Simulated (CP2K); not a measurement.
# S2 (SMILES S=S): U-wB97X/cc-pVTZ

Aim: the vertical ionisation energy of S2 at U-wB97X/cc-pVTZ, from 2 runs. 

The calculation is run with CP2K 2026.2.

7 further runs of the same task are left out: 5 that didn't finish, 2 set aside as unsound or not needed.

### 1 The structure to begin with

S2 has 2 atoms, charge 0, and is taken as a triplet. SMILES: `S=S`. The bond length is the measured one.

Bond lengths: S1–S2 1.889 Å.

### 2 The energy at U-wB97X/cc-pVTZ

Contents of molecule.xyz:

```xyz
2

S      0.000000     0.000000     0.000000
S      0.000000     0.000000     1.889200
```

Contents of molecule.inp:

```
&global
  project_name molecule
  run_type ENERGY
  print_level MEDIUM
&end

&force_eval
  method QS
  &dft
    basis_set_file_name ./cc_pvtz.basis
    potential_file_name POTENTIAL
    multiplicity 3
    uks T
    &qs
      method GAPW
      eps_default 1.0E-10
    &end
    ! real-space grids
    &mgrid
      cutoff 280
      rel_cutoff 50
      ngrids 4
    &end
    ! cluster boundary conditions
    &poisson
      periodic NONE
      poisson_solver MULTIPOLE
    &end
    ! SCF settings
    &scf
      scf_guess ATOMIC
      eps_scf 1.0E-07
      max_scf 100
      added_mos 10
      &diagonalization
        algorithm STANDARD
      &end
      &mixing
        method DIRECT_P_MIXING
        alpha 0.4
      &end
    &end
    ! functional
    &xc
      &xc_functional
        &hyb_gga_xc_wb97x
        &end
      &end
      &hf
        fraction 1.0
        &screening
          eps_schwarz 1.0E-10
        &end
        &interaction_potential
          potential_type MIX_CL
          scale_coulomb 0.157706
          scale_longrange 0.842294
          omega 0.3
        &end
        &memory
          max_memory 1050
        &end
      &end
    &end
    ! extra output
    &print
      &moments
        periodic F
        reference COM
        max_moment 1
      &end
      &mo ON
        energies T
        occupation_numbers T
        ndigits 6
        &each
          qs_scf 0
        &end
        add_last NUMERIC
      &end
      &lowdin ON
      &end
      &hirshfeld OFF
      &end
    &end
  &end
  &subsys
    ! box in angstrom
    &cell
      abc 7 7 8.9
      periodic NONE
    &end
    &topology
      coord_file_name molecule.xyz
      coord_file_format XYZ
      &center_coordinates
      &end
    &end
    &kind S
      basis_set cc-pVTZ
      potential ALL
      lebedev_grid 194
      radial_grid 100
    &end
  &end
&end
```

Run with:

```console
$ OMP_NUM_THREADS=1 cp2k.psmp -i molecule.inp > molecule.out 2>&1
```

Standard output:

```text
CP2K| version string:                                       CP2K version 2026.2
[...]
 GLOBAL| Method name                                                        CP2K
[...]
 GLOBAL| Run type                                                         ENERGY
[...]
 DFT| Spin unrestricted (spin-polarized) Kohn-Sham calculation               UKS
 DFT| Multiplicity                                                             3
[...]
 DFT| Charge                                                                   0
[...]
 FUNCTIONAL| HYB_GGA_XC_WB97X:
[...]
 QS| Method:                                                                GAPW
[...]
 QS| Density cutoff [a.u.]:                                                140.0
[...]
 QS| Relative density cutoff [a.u.]:                                        25.0
[...]
                             - Atoms:                                          2
[...]
                             - Spherical basis functions:                     68
[...]
 Number of electrons:                                                         17
[...]
     1 P_Mix/Diag. 0.40E+00   16.3     0.41466726      -796.5555279724 -7.97E+02
[...]
    15 DIIS/Diag.  0.33E-07    1.0     0.00000002      -796.3894963898  7.96E-13
  *** SCF run converged in    15 steps ***
[...]
  Overlap energy of the core charge distribution:               0.00000013260233
  Self energy of the core charge distribution:               -343.88698425768007
  Core Hamiltonian energy:                                   -456.64177149332784
  Hartree energy:                                              54.27406612671265
  Exchange-correlation energy:                                 -3.88282629500650
  Hartree-Fock Exchange energy:                               -12.19285943494403
[...]
  Ideal and single determinant S**2 :                    2.000000       2.015118
[...]
                     Mulliken Population Analysis
 #  Atom  Element  Kind  Atomic population (alpha,beta) Net charge  Spin moment
       1     S        1         8.500000     7.500000     0.000000     1.000000
       2     S        1         8.500000     7.500000    -0.000000     1.000000
 # Total charge and spin       17.000000    15.000000    -0.000000     2.000000
[...]
  Dipole moment [Debye]
    X=  0.5901389E-11 Y=  0.5890599E-11 Z= -0.1757708E-10  Total=      0.0000000
 ENERGY| Total FORCE_EVAL ( QS ) energy [hartree]           -796.389496389800456
[...]
```

Wall time 31 s (1 thread of Arm Neoverse V2, shared host); peak memory 0.41 GiB.

### 3 The doublet cation at the same level

Contents of run.inp:

```
&GLOBAL
 PROJECT_NAME run
 RUN_TYPE ENERGY
 PRINT_LEVEL MEDIUM
&END

&FORCE_EVAL
 METHOD Quickstep
 &DFT
  BASIS_SET_FILE_NAME ./cc_pvtz.basis
  POTENTIAL_FILE_NAME POTENTIAL
  CHARGE 1
  MULTIPLICITY 2
  UNRESTRICTED_KOHN_SHAM T
  &QS
   METHOD GAPW
   EPS_DEFAULT 1.0E-10
  &END
  &MGRID
   CUTOFF 280
   REL_CUTOFF 50
   NGRIDS 4
  &END
  &POISSON
   PERIODIC NONE
   POISSON_SOLVER MULTIPOLE
  &END
  &SCF
   SCF_GUESS ATOMIC
   EPS_SCF 1.0E-07
   MAX_SCF 150
   ADDED_MOS 10
   &DIAGONALIZATION
    ALGORITHM STANDARD
   &END
   &MIXING
    METHOD DIRECT_P_MIXING
    ALPHA 0.4
   &END
  &END
  &XC
   &XC_FUNCTIONAL
    &HYB_GGA_XC_WB97X
    &END
   &END
   &HF
    FRACTION 1.0
    &SCREENING
     EPS_SCHWARZ 1.0E-10
    &END
    &INTERACTION_POTENTIAL
     POTENTIAL_TYPE MIX_CL
     SCALE_COULOMB 0.157706
     SCALE_LONGRANGE 0.842294
     OMEGA 0.3
    &END
    &MEMORY
     MAX_MEMORY 1050
    &END
   &END
  &END
  &PRINT
   &MOMENTS
    PERIODIC F
    REFERENCE COM
    MAX_MOMENT 1
   &END
   &MO ON
    ENERGIES T
    OCCUPATION_NUMBERS T
    NDIGITS 6
    &EACH
     QS_SCF 0
    &END
    ADD_LAST NUMERIC
   &END
   &LOWDIN ON
   &END
   &HIRSHFELD OFF
   &END
  &END
 &END
 &SUBSYS
  &CELL
   ABC 7 7 8.9
   PERIODIC NONE
  &END
  &COORD
   SCALED T
   S    0.50000000   0.50000000   0.39386517
   S    0.50000000   0.50000000   0.60613483
  &END
  &KIND S
   BASIS_SET cc-pVTZ
   POTENTIAL ALL
   LEBEDEV_GRID 194
   RADIAL_GRID 100
  &END
 &END
&END
```

Run with:

```console
$ OMP_NUM_THREADS=1 cp2k.psmp -i run.inp > run.out 2>&1
```

Standard output:

```text
CP2K| version string:                                       CP2K version 2026.2
[...]
 GLOBAL| Method name                                                        CP2K
[...]
 GLOBAL| Run type                                                         ENERGY
[...]
 DFT| Spin unrestricted (spin-polarized) Kohn-Sham calculation               UKS
 DFT| Multiplicity                                                             2
[...]
 DFT| Charge                                                                   1
[...]
 FUNCTIONAL| HYB_GGA_XC_WB97X:
[...]
 QS| Method:                                                                GAPW
[...]
 QS| Density cutoff [a.u.]:                                                140.0
[...]
 QS| Relative density cutoff [a.u.]:                                        25.0
[...]
                             - Atoms:                                          2
[...]
                             - Spherical basis functions:                     68
[...]
 Number of electrons:                                                         16
[...]
     1 P_Mix/Diag. 0.40E+00   16.0     0.44964027      -781.4709332103 -7.81E+02
[...]
    17 DIIS/Diag.  0.28E-06    1.0     0.00000009      -796.0333031258 -1.36E-12
  *** SCF run converged in    17 steps ***
[...]
  Overlap energy of the core charge distribution:               0.00000013260240
  Self energy of the core charge distribution:               -343.88698425768007
  Core Hamiltonian energy:                                   -457.03181003493762
  Hartree energy:                                              54.74543193907182
  Exchange-correlation energy:                                 -3.70985045183352
  Hartree-Fock Exchange energy:                               -12.01290739110778
[...]
  Ideal and single determinant S**2 :                    0.750000       0.757263
[...]
                     Mulliken Population Analysis
 #  Atom  Element  Kind  Atomic population (alpha,beta) Net charge  Spin moment
       1     S        1         8.000000     7.500000     0.500000     0.500000
       2     S        1         8.000000     7.500000     0.500000     0.500000
 # Total charge and spin       16.000000    15.000000     1.000000     1.000000
[...]
  Dipole moment [Debye]
    X= -0.9034411E-10 Y= -0.9048953E-10 Z= -0.1817758E-10  Total=      0.0000000
 ENERGY| Total FORCE_EVAL ( QS ) energy [hartree]           -796.033303125793623
[...]
```

Run time: 33 s. Hardware: 1 thread of Arm Neoverse V2, shared host; peak memory 0.41 GiB.

### 4 Summary of results

Level: U-wB97X/cc-pVTZ.

| quantity | value |
| --- | --- |
| triplet S2: total energy | -796.38950 Eh |
| triplet S2: dipole moment | 0.00 D |
| triplet S2: HOMO energy (highest over α and β) | -9.28 eV |
| triplet S2: LUMO energy (lowest over α and β) | -1.37 eV |
| triplet S2: ⟨S²⟩ | 2.015 |
| doublet cation: total energy | -796.03330 Eh |
| doublet cation: HOMO energy (highest over α and β) | -16.95 eV |
| doublet cation: LUMO energy (lowest over α and β) | -10.09 eV |
| doublet cation: ⟨S²⟩ | 0.757 |
| vertical ionisation energy (to the doublet cation) | 9.693 eV |

In words: The vertical ionisation energy comes to 9.69 eV (224 kcal/mol).
